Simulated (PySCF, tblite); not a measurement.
# C₃H₆O: changes of charge, electronic excitations, EPR parameters, part 2 of 2

tblite 0.8.0 and PySCF 2.14.0. Atoms count from 0. Earlier steps stand in the parts before.

## (12) Single point (C₃H₆O): wB97X-D3(BJ)/ma-def2-TZVP

Geometry: PBE0-D3(BJ)/def2-SVP, that of another charge or spin state.

Job settings and geometry (Å):

```
{"job": {"kind": "sp", "xc": "wB97X", "basis": "ma-def2-TZVP", "d3": "d3bj", "grid": 2}, "charge": 0, "multiplicity": 1}
C      1.332151     0.694221     0.028970
C      0.560370    -0.443453    -0.137015
C     -0.887001    -0.511219    -0.143119
O     -1.699573     0.547783     0.036802
H      2.423410     0.635891    -0.032743
H      0.894933     1.686053     0.187458
H      1.063003    -1.409359    -0.270918
H     -1.085143    -1.309112     0.656539
H     -1.253697    -1.120814    -1.005841
H     -1.321252     1.252430     0.583732
```

The program printed:

```text
coarse grid: 8064 points
cycle   1  E = -193.1991947257  dE =  5.053e-01  |g| = 5.677e-01  |ddm| = 2.228e+00
cycle   2  E = -193.2082115804  dE = -9.017e-03  |g| = 5.764e-01  |ddm| = 1.043e+00
cycle   3  E = -193.2615219836  dE = -5.331e-02  |g| = 4.361e-02  |ddm| = 4.218e-01
cycle   4  E = -193.2619551366  dE = -4.332e-04  |g| = 1.593e-02  |ddm| = 6.118e-02
cycle   5  E = -193.2620218890  dE = -6.675e-05  |g| = 5.683e-03  |ddm| = 2.414e-02
cycle   6  E = -193.2620304059  dE = -8.517e-06  |g| = 1.511e-03  |ddm| = 7.297e-03
final grid: 77064 points
cycle   7  E = -193.2538765491  dE = -3.578e-05  |g| = 3.425e-03  |ddm| = 3.939e-02
cycle   8  E = -193.2538769164  dE = -3.673e-07  |g| = 3.223e-03  |ddm| = 5.104e-03
cycle   9  E = -193.2538787727  dE = -1.856e-06  |g| = 3.352e-04  |ddm| = 2.032e-03
cycle  10  E = -193.2538787975  dE = -2.478e-08  |g| = 1.360e-04  |ddm| = 4.787e-04
cycle  11  E = -193.2538788022  dE = -4.784e-09  |g| = 2.006e-05  |ddm| = 1.794e-04
converged SCF energy = -193.2538788022
```

Wall time 4.1 s (1 thread of Arm Neoverse V2, shared host); peak memory 0.63 GiB.

## (13) Single point (C3H6O+ (doublet), [CH2][CH+]CO): wB97X-D3(BJ)/ma-def2-TZVP

Geometry: PBE0-D3(BJ)/def2-SVP.

The job, as its differences from that of step 12:

```diff
@@ -1,2 +1,2 @@
-{"job": {"kind": "sp", "xc": "wB97X", "basis": "ma-def2-TZVP", "d3": "d3bj", "grid": 2}, "charge": 0, "multiplicity": 1}
+{"job": {"kind": "sp", "xc": "wB97X", "basis": "ma-def2-TZVP", "d3": "d3bj", "grid": 2}, "charge": 1, "multiplicity": 2}
 C      1.332151     0.694221     0.028970
```

The program printed:

```text
final grid: 77064 points
cycle   1  E = -192.8975446885  dE = -2.330e-02  |g| = 1.476e-01  |ddm| = 3.498e-01
cycle   2  E = -192.9036265498  dE = -6.082e-03  |g| = 9.857e-02  |ddm| = 1.914e-01
cycle   3  E = -192.9084045797  dE = -4.778e-03  |g| = 1.595e-02  |ddm| = 7.537e-02
cycle   4  E = -192.9085850995  dE = -1.805e-04  |g| = 8.316e-03  |ddm| = 1.520e-02
cycle   5  E = -192.9087119144  dE = -1.268e-04  |g| = 3.832e-03  |ddm| = 1.502e-02
cycle   6  E = -192.9087536845  dE = -4.177e-05  |g| = 2.403e-03  |ddm| = 8.280e-03
cycle   7  E = -192.9087769220  dE = -2.324e-05  |g| = 1.374e-03  |ddm| = 8.957e-03
cycle   8  E = -192.9087839755  dE = -7.053e-06  |g| = 8.098e-04  |ddm| = 5.268e-03
cycle   9  E = -192.9087875320  dE = -3.557e-06  |g| = 4.135e-04  |ddm| = 4.617e-03
cycle  10  E = -192.9087885032  dE = -9.713e-07  |g| = 2.016e-04  |ddm| = 2.599e-03
cycle  11  E = -192.9087887139  dE = -2.107e-07  |g| = 9.056e-05  |ddm| = 1.461e-03
cycle  12  E = -192.9087887341  dE = -2.015e-08  |g| = 2.944e-05  |ddm| = 3.519e-04
cycle  13  E = -192.9087887371  dE = -3.071e-09  |g| = 1.272e-05  |ddm| = 2.160e-04
converged SCF energy = -192.9087887371
```

Wall time 11 s (1 thread of Arm Neoverse V2, shared host); peak memory 0.66 GiB.

## (14) Single point (C3H6O): wB97X-D3(BJ)/ma-def2-TZVP in water

Geometry: PBE0-D3(BJ)/def2-SVP.

Job settings and geometry (Å):

```
{"job": {"kind": "sp", "xc": "wB97X", "basis": "ma-def2-TZVP", "d3": "d3bj", "grid": 2, "solvent": "water"}, "charge": 0, "multiplicity": 1}
C      1.274736     0.702578     0.079983
C      0.618066    -0.440285    -0.118084
C     -0.859784    -0.607405     0.072391
O     -1.551386     0.580965     0.313248
H      2.353763     0.778834    -0.074068
H      0.745551     1.597909     0.420184
H      1.161380    -1.337558    -0.440229
H     -1.038972    -1.260129     0.945941
H     -1.271127    -1.162913    -0.797416
H     -1.412499     1.156219    -0.447482
```

The program printed:

```text
final grid: 77064 points
cycle   1  E = -193.2783490208  dE = -8.044e-04  |g| = 1.946e-02  |ddm| = 1.839e-01
cycle   2  E = -193.2784200060  dE = -7.099e-05  |g| = 1.709e-02  |ddm| = 4.758e-02
cycle   3  E = -193.2784701496  dE = -5.014e-05  |g| = 3.060e-03  |ddm| = 1.379e-02
cycle   4  E = -193.2784753689  dE = -5.219e-06  |g| = 1.003e-03  |ddm| = 1.170e-02
cycle   5  E = -193.2784759428  dE = -5.739e-07  |g| = 2.596e-04  |ddm| = 3.945e-03
cycle   6  E = -193.2784759745  dE = -3.172e-08  |g| = 8.002e-05  |ddm| = 6.130e-04
cycle   7  E = -193.2784759789  dE = -4.403e-09  |g| = 2.631e-05  |ddm| = 3.695e-04
converged SCF energy = -193.2784759789
```

Wall time 4.4 s (1 thread of Arm Neoverse V2, shared host); peak memory 0.66 GiB.

## (15) Single point (C3H6O+ (doublet), [CH2][CH+]CO): wB97X-D3(BJ)/ma-def2-TZVP in water

Geometry: PBE0-D3(BJ)/def2-SVP.

Job settings and geometry (Å):

```
{"job": {"kind": "sp", "xc": "wB97X", "basis": "ma-def2-TZVP", "d3": "d3bj", "grid": 2, "solvent": "water"}, "charge": 1, "multiplicity": 2}
C      1.332151     0.694221     0.028970
C      0.560370    -0.443453    -0.137015
C     -0.887001    -0.511219    -0.143119
O     -1.699573     0.547783     0.036802
H      2.423410     0.635891    -0.032743
H      0.894933     1.686053     0.187458
H      1.063003    -1.409359    -0.270918
H     -1.085143    -1.309112     0.656539
H     -1.253697    -1.120814    -1.005841
H     -1.321252     1.252430     0.583732
```

The program printed:

```text
final grid: 77064 points
cycle   1  E = -193.0151693016  dE = -1.473e-03  |g| = 2.469e-02  |ddm| = 2.138e-01
cycle   2  E = -193.0153344930  dE = -1.652e-04  |g| = 2.368e-02  |ddm| = 5.083e-02
cycle   3  E = -193.0155695517  dE = -2.351e-04  |g| = 5.195e-03  |ddm| = 1.578e-02
cycle   4  E = -193.0156433727  dE = -7.382e-05  |g| = 3.351e-03  |ddm| = 1.404e-02
cycle   5  E = -193.0156937304  dE = -5.036e-05  |g| = 2.345e-03  |ddm| = 1.014e-02
cycle   6  E = -193.0157385017  dE = -4.477e-05  |g| = 1.384e-03  |ddm| = 1.475e-02
cycle   7  E = -193.0157527412  dE = -1.424e-05  |g| = 3.198e-04  |ddm| = 1.215e-02
cycle   8  E = -193.0157531453  dE = -4.041e-07  |g| = 1.583e-04  |ddm| = 1.365e-03
cycle   9  E = -193.0157532194  dE = -7.410e-08  |g| = 6.294e-05  |ddm| = 5.034e-04
cycle  10  E = -193.0157532330  dE = -1.366e-08  |g| = 2.866e-05  |ddm| = 1.810e-04
cycle  11  E = -193.0157532360  dE = -2.976e-09  |g| = 1.584e-05  |ddm| = 7.944e-05
converged SCF energy = -193.0157532360
```

Run time: 9.5 s. Hardware: 1 thread of Arm Neoverse V2, shared host; peak memory 0.68 GiB.

## (16) Changes of charge: wB97X-D3(BJ)/ma-def2-TZVP

This step combines the energies above: geometries from PBE0-D3(BJ)/def2-SVP, zero-point and thermal terms from PBE0-D3(BJ)/def2-SVP.

Job settings and geometry (Å):

```
{"job": {"kind": "rx", "dirs": [1], "geom": {"xc": "PBE0", "basis": "def2-SVP", "d3": "d3bj", "grid": 1}, "hess": 1, "level": {"xc": "wB97X", "basis": "ma-def2-TZVP", "d3": "d3bj", "solvents": ["water"]}}, "charge": 0, "multiplicity": 1}
C      1.274736     0.702578     0.079983
C      0.618066    -0.440285    -0.118084
C     -0.859784    -0.607405     0.072391
O     -1.551386     0.580965     0.313248
H      2.353763     0.778834    -0.074068
H      0.745551     1.597909     0.420184
H      1.161380    -1.337558    -0.440229
H     -1.038972    -1.260129     0.945941
H     -1.271127    -1.162913    -0.797416
H     -1.412499     1.156219    -0.447482
```

Output (the driver's rows laid out field by field):

```text
ionisation and electron attachment, wB97X-D3(BJ)/ma-def2-TZVP // PBE0-D3(BJ)/def2-SVP

row 1
  change                  oxidation
  charge                  1
  multiplicity            2
  vertical_ev             9.9456
  vertical_s2             0.754
  formula                 C3H6O
  smiles                  [CH2][CH+]CO
  kept                    yes
  pieces                  1
  point_group             C1
  adiabatic_electronic_ev 9.8319
  adiabatic_ev            9.7033
  free_energy_ev          9.6635
  s2                      0.762
  bonds_moved             0 1 1.333 1.385; 1 2 1.499 1.449; 2 3 1.396 1.347; 2 7 1.105 1.147
  spin_on                 0 C 0.564; 1 C 0.148; 7 H 0.119; 3 O 0.103
  charge_moved            0 C 0.24; 1 C 0.156; 8 H 0.13; 3 O 0.117
  vertical_back_ev        9.3904
  relaxation_parent_ev    0.4415
  relaxation_ion_ev       0.1137
  reorganisation_ev       0.5552
  solution                solvent water, absolute_potential_v 6.9807, solvation_parent_kj -21.98, solvation_ion_kj -280.84
```

It took 4.4 min on 1 thread of Arm Neoverse V2, shared host; peak memory 0.68 GiB.

Energy taken up on oxidation, or given off on reduction (eV; adiabatic with zero-point energy):

| change | product | vertical | adiabatic | free energy | reorganisation | ⟨S²⟩ |
| --- | --- | --- | --- | --- | --- | --- |
| oxidation (multiplicity 2) | [CH2][CH+]CO | 9.95 | 9.70 | 9.66 | 0.56 | 0.76 |

On oxidation to multiplicity 2 charge changes most on C0 (+0.24 e), C1 (+0.16 e), H8 (+0.13 e); the spin sits on C0 (0.56), C1 (0.15), H7 (0.12); the bond C0–C1 goes from 1.333 to 1.385 Å; the absolute potential is 6.98 V in water.

## (17) Electronic excitations: TDDFT CAM-B3LYP/def2-SVPD

The job, as its differences from that of step 16:

```diff
@@ -1,2 +1,2 @@
-{"job": {"kind": "rx", "dirs": [1], "geom": {"xc": "PBE0", "basis": "def2-SVP", "d3": "d3bj", "grid": 1}, "hess": 1, "level": {"xc": "wB97X", "basis": "ma-def2-TZVP", "d3": "d3bj", "solvents": ["water"]}}, "charge": 0, "multiplicity": 1}
+{"job": {"kind": "uv", "xc": "CAM-B3LYP", "basis": "def2-SVPD", "nstates": 6, "ntriplets": 0}, "charge": 0, "multiplicity": 1}
 C      1.274736     0.702578     0.079983
```

With the program's defaults for keys left out, this is: TDDFT CAM-B3LYP/def2-SVPD, vertical, gas phase, core orbitals frozen in the response.

The program printed:

```text
coarse grid: 8064 points
cycle   1  E = -192.7818150474  dE =  3.982e-01  |g| = 5.815e-01  |ddm| = 4.200e+00
cycle   2  E = -192.7549902406  dE =  2.682e-02  |g| = 7.244e-01  |ddm| = 1.423e+00
cycle   3  E = -192.8499046809  dE = -9.491e-02  |g| = 5.131e-02  |ddm| = 7.052e-01
cycle   4  E = -192.8504012485  dE = -4.966e-04  |g| = 2.022e-02  |ddm| = 8.747e-02
cycle   5  E = -192.8505046099  dE = -1.034e-04  |g| = 5.040e-03  |ddm| = 3.735e-02
cycle   6  E = -192.8505104051  dE = -5.795e-06  |g| = 1.783e-03  |ddm| = 7.670e-03
final grid: 77064 points
cycle   7  E = -192.8933062348  dE = -2.189e-05  |g| = 2.968e-03  |ddm| = 6.220e-02
cycle   8  E = -192.8933058631  dE =  3.717e-07  |g| = 3.295e-03  |ddm| = 9.013e-03
cycle   9  E = -192.8933085621  dE = -2.699e-06  |g| = 3.376e-04  |ddm| = 4.298e-03
cycle  10  E = -192.8933085872  dE = -2.512e-08  |g| = 1.416e-04  |ddm| = 6.066e-04
cycle  11  E = -192.8933085921  dE = -4.863e-09  |g| = 2.621e-05  |ddm| = 2.783e-04
cycle  12  E = -192.8933085922  dE = -1.350e-10  |g| = 1.116e-05  |ddm| = 3.920e-05
converged SCF energy = -192.8933085922

Static polarisability (au): isotropic 43.499, principal 34.529 42.365 53.602

Singlet excitations
state   eV       nm        f      main configurations
  1   6.9746    177.8   0.02979   H->L 0.75, H->L+1 0.10
  2   7.2723    170.5   0.19916   H->L+1 0.60, H-1->L+1 0.23, H->L 0.12
  3   7.4323    166.8   0.01122   H-1->L 0.68, H->L+2 0.09, H->L+3 0.08
  4   7.6917    161.2   0.17952   H-1->L+1 0.62, H->L+1 0.23
  5   7.7435    160.1   0.01164   H->L+2 0.82, H-1->L 0.08
  6   8.2157    150.9   0.02287   H->L+3 0.79
```

It took 6.2 s on 1 thread of Arm Neoverse V2, shared host; peak memory 0.66 GiB.

The orbitals next to the gap, with their largest atomic shares:

| orbital | eV | atoms |
| --- | --- | --- |
| HOMO−3 | -12.16 | C0 26 %, O3 22 %, H5 12 % |
| HOMO−2 | -11.10 | O3 38 %, C2 16 %, C1 14 % |
| HOMO−1 | -9.83 | O3 58 %, C1 12 %, C2 12 % |
| HOMO | -8.90 | C0 35 %, C1 32 %, C2 10 % |
| LUMO | 1.22 | C0 19 %, O3 18 %, C2 17 % |
| LUMO+1 | 1.30 | C1 31 %, C0 30 %, H5 7 % |
| LUMO+2 | 1.88 | O3 18 %, H6 17 %, H8 13 % |

With each of the 6 states as a Gaussian band of 0.4 eV half-width at 1/e, the curve within the window shown has maxima at 167 nm (ε 13,000) L/(mol cm). Beyond the last state computed it falls off for lack of states. The curve at chosen wavelengths:

(nm, ε (L/mol/cm)): (146, 644), (148, 1099), (150, 1775), (152, 2775), (154, 4179), (156, 5948), (158, 7887), (159, 8832), (161, 10509), (163, 11754), (165, 12491), (167, 12710), (169, 12417), (171, 11633), (173, 10418), (175, 8895), (177, 7234), (179, 5606), (181, 4150), (182, 3513), (184, 2440), (186, 1631), (188, 1051), (190, 655), (192, 396), (194, 232)

Further results of this job:

| property | computed |
| --- | --- |
| dipole moment (D) | 1.58 |
| polarisability (Å³) | 6.45 |
| HOMO–LUMO gap (eV) | 10.12 |
| −ε(HOMO) (eV) | 8.90 |

## (18) EPR parameters (C₃H₆O+ (doublet), [CH2][CH+]CO): UKS B3LYP, pcH-1 on C H O

Job settings and geometry (Å):

```
{"job": {"kind": "epr", "basis": "pcH-1"}, "charge": 1, "multiplicity": 2}
C      1.332151     0.694221     0.028970
C      0.560370    -0.443453    -0.137015
C     -0.887001    -0.511219    -0.143119
O     -1.699573     0.547783     0.036802
H      2.423410     0.635891    -0.032743
H      0.894933     1.686053     0.187458
H      1.063003    -1.409359    -0.270918
H     -1.085143    -1.309112     0.656539
H     -1.253697    -1.120814    -1.005841
H     -1.321252     1.252430     0.583732
```

Method: UKS B3LYP, pcH-1 on C H O, non-relativistic, mean-field spin-orbit, GIAO.

The program printed:

```text
UKS, coarse grid
  cycle   1  E = -192.71042404  |g| = 4.44e-01
  cycle   2  E = -192.25016961  |g| = 1.09e+00
  cycle   3  E = -192.76919350  |g| = 1.58e-01
  cycle   4  E = -192.78049611  |g| = 8.35e-02
  cycle   5  E = -192.78419358  |g| = 1.48e-02
  cycle   6  E = -192.78430672  |g| = 8.42e-03
  cycle   7  E = -192.78433956  |g| = 5.19e-03
  cycle   8  E = -192.78435552  |g| = 1.72e-03
  cycle   9  E = -192.78435814  |g| = 3.94e-04
UKS, final grid
  cycle   1  E = -192.78436770  |g| = 6.79e-04
  cycle   2  E = -192.78436655  |g| = 1.78e-03
  cycle   3  E = -192.78436791  |g| = 1.12e-04
  cycle   4  E = -192.78436791  |g| = 4.43e-05
  cycle   5  E = -192.78436792  |g| = 1.85e-05
E = -192.78436792 Eh   <S^2> = 0.7580 (exact 0.7500)
g shifts (ppm)      1          2          3
  rmc          -166       -166       -166
  gc             10         28         23
  oz_so          85       1269       3531
  total         -71       1131       3388
hyperfine (MHz)  atom isotope    a_iso     a_fc   dipolar eigenvalues
    0   13C      36.48      36.48    -40.81    -39.92     80.73
    1   13C      -2.49      -2.49    -15.41    -10.67     26.08
    2   13C     -27.07     -27.07    -10.80     -8.84     19.64
    3   17O     -17.05     -17.05    -60.57     29.97     30.60
    4    1H     -31.90     -31.90    -18.71     -3.48     22.19
    5    1H     -32.15     -32.15    -16.90     -3.88     20.78
    6    1H      -7.98      -7.98     -6.56     -3.58     10.14
    7    1H     392.73     392.73     -8.87     -7.43     16.29
    8    1H     169.65     169.65     -7.19     -6.47     13.66
    9    1H     -10.56     -10.56    -10.67     -6.31     16.98
```

It took 12 s on 1 thread of Arm Neoverse V2, shared host; peak memory 0.7 GiB.

Principal g values 2.00225, 2.00345, 2.00571; g(iso) = 2.00380, against 2.00232 for a free electron.

Hyperfine couplings; where a row names several nuclei, a(iso) is their mean (it holds for fast rotation or exchange) and the dipolar term the largest among them:

| nuclei | isotope | a(iso) (MHz) | a(iso) (G, at g = 2.0023) | largest dipolar term (MHz) |
| --- | --- | --- | --- | --- |
| H7, H8 | 1H | 281.2 | 100.3 | 16.3 |
| C0 | 13C | 36.5 | 13.0 | 80.7 |
| H4, H5 | 1H | -32.0 | -11.4 | 22.2 |
| C2 | 13C | -27.1 | -9.7 | 19.6 |
| O3 | 17O | -17.0 | -6.1 | -60.6 |
| H9 | 1H | -10.6 | -3.8 | 17.0 |
| H6 | 1H | -8.0 | -2.8 | 10.1 |
| C1 | 13C | -2.5 | -0.9 | 26.1 |

Mulliken spin populations:

| atom | value (e) |
| --- | --- |
| C0 | 0.52 |
| C1 | 0.12 |
| C2 | 0.00 |
| O3 | 0.18 |
| H4 | -0.02 |
| H5 | -0.02 |
| H6 | 0.00 |
| H7 | 0.16 |
| H8 | 0.07 |
| H9 | 0.00 |

In first order the couplings over 0.8 MHz of 1H give 36 distinct lines over 230.1 G, if the averaged nuclei exchange fast.

## (19) Spectra of the species

Job settings and geometry (Å):

```
{"job": {"kind": "rx", "dirs": [1], "geom": {"xc": "PBE0", "basis": "def2-SVP", "d3": "d3bj", "grid": 1}, "hess": 1, "level": {"xc": "wB97X", "basis": "ma-def2-TZVP", "d3": "d3bj", "solvents": ["water"]}, "spectra": true}, "charge": 0, "multiplicity": 1}
C      1.274736     0.702578     0.079983
C      0.618066    -0.440285    -0.118084
C     -0.859784    -0.607405     0.072391
O     -1.551386     0.580965     0.313248
H      2.353763     0.778834    -0.074068
H      0.745551     1.597909     0.420184
H      1.161380    -1.337558    -0.440229
H     -1.038972    -1.260129     0.945941
H     -1.271127    -1.162913    -0.797416
H     -1.412499     1.156219    -0.447482
```

The program printed:

```text
uv C=CCO +0: TDDFT CAM-B3LYP/def2-SVPD, vertical, gas phase, core orbitals frozen in the response
epr [CH2][CH+]CO +1: UKS B3LYP, pcH-1 on C H O, non-relativistic, mean-field spin-orbit, GIAO
```

It took 18 s on 1 thread of Arm Neoverse V2, shared host; peak memory 0.7 GiB.

This step only lists the spectra that were run on the species above.

## (20) What came out

This closing draws on all 2 parts.

| quantity | value |
| --- | --- |
| strongest single infrared mode (GFN2-xTB) | 341 cm⁻¹, 145 km/mol |
| zero-point energy (GFN2-xTB) | 51.6 kcal/mol |
| point group | C1 |
| rotational constants (main isotopes) | 16.96, 5.99, 4.62 GHz |
| ionisation energy (wB97X-D3(BJ)/ma-def2-TZVP) | vertical 9.95 eV, adiabatic 9.70 eV |
| lowest singlet (CAM-B3LYP/def2-SVPD) | 6.97 eV (178 nm), f = 0.030 |
| brightest single state of those computed | state 2, 7.27 eV, f = 0.199 |

What this shows: No mode is imaginary among the 24: a minimum at this level. The strongest single mode, at 341 cm⁻¹, moves mainly H9. GFN2-xTB is a fitted tight-binding method: band positions and strengths are rough. Its intensities can rank the bands wrongly. Relaxing lowered the energy by 0.034 eV in 6 steps; the close pair that moved most is C0–H4, from 1.076 to 1.093 Å (PBE0/def2-SVP). At wB97X-D3(BJ)/ma-def2-TZVP, relaxation with the zero-point term after oxidation moves the energy taken up from 9.95 eV (vertical) to 9.70 eV (adiabatic, with zero-point energy). The lowest singlet, at 6.97 eV, is HOMO→LUMO 0.75, HOMO→LUMO+1 0.10 and is weak; of the 6 states computed, the strongest absorption comes from state 2 at 7.27 eV.
